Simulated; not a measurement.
Two isomers of C4H7N: A = `C#CCCN`, B = `C=CC(C)=N`.

Calculated with an electronic-structure code (gas phase, PBE0-D4/def2-TZVP geometries, no zero-point term in ΔE). CCSD(T)/CBS adds triple-zeta CCSD(T) − MP2 to the extrapolated MP2 energy (def2 sets, frozen cores). Functionals use def2-TZVPP. B3LYP here is the variant with VWN-RPA as its local correlation; programs differ in this. Each species was taken in one conformer, which may not be the lowest.

(1) Which isomer does CCSD(T)/CBS put lower? Give the gap. (Estimate.)

(2) Give E(B) − E(A) in kcal/mol with r2SCAN-D4, MP2/def2-TZVPP, HF/def2-TZVPP, B3LYP, PBE-D4, CCSD(T)/def2-TZVPP, B2PLYP. (An estimate is asked.)

Largest T1 diagnostic: 0.012.

Answers

(1) Computed: B, by 21.7 kcal/mol.

(2) The program gave: r2SCAN-D4 -25.1, MP2/def2-TZVPP -19.8, HF/def2-TZVPP -21.6, B3LYP -23.7, PBE-D4 -25.3, CCSD(T)/def2-TZVPP -22.7, B2PLYP -22.3. None reverses the order clearly.

From PBE to PBE0 (25 % exact exchange), in def2-TZVPP and without D4, E(B) − E(A) moves by +1.3 kcal/mol. The D4 term adds −0.9 kcal/mol with B3LYP and −0.4 kcal/mol with PBE0; it sums over pairs of atoms, weighted by their polarisabilities, and B3LYP, whose exchange is more repulsive, gets the larger term.

Wall times of runs on species here (12 atoms): PBE-D4/def2-TZVPP single point (2 runs), 1.4 to 3.8 s each; CCSD(T)/def2-TZVPP single point (2 runs), 36 s to 3.6 min each. They ran on 4 threads of Arm Neoverse N1 or Intel Xeon 6975P-C. The hosts were shared with other jobs. The program was a development build.
